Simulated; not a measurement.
We consider Al2CdS4 (I-4, No. 82), described by r²SCAN+rVV10 (plane waves, PAW).

Numerical settings: plane-wave cutoff 560 eV, 10×10×10 k mesh, Fermi–Dirac smearing 0.01 eV, scalar-relativistic PAW data made under PBE.

Cell (relaxed at this level):

```
CELL_PARAMETERS angstrom
     -2.77919     2.77919     5.05732
      2.77919    -2.77919     5.05732
      2.77919     2.77919    -5.05732
ATOMIC_POSITIONS crystal
  Al 0.50000 0.50000 0.00000
  Al 0.25000 0.75000 0.50000
  Cd 0.00000 0.00000 0.00000
  S  0.40188 0.85883 0.99010
  S  0.86872 0.41177 0.00990
  S  0.14117 0.13128 0.54305
  S  0.58823 0.59812 0.45695
```

Estimate the bulk modulus, band gap, smallest direct gap on the k points sampled and pressure derivative B′ of the bulk modulus that the calculation returns.


- bulk modulus = 45.9 GPa
- band gap = 3.41 eV
- smallest direct gap on the k points sampled = 3.49 eV
- pressure derivative B′ of the bulk modulus = 3.9

Note: the bulk modulus comes from volumes at which shape and atoms were relaxed.

Spin–orbit coupling is not included.

Cost on a shared machine: very roughly 90 core-minutes.

The program is a first-principles code.
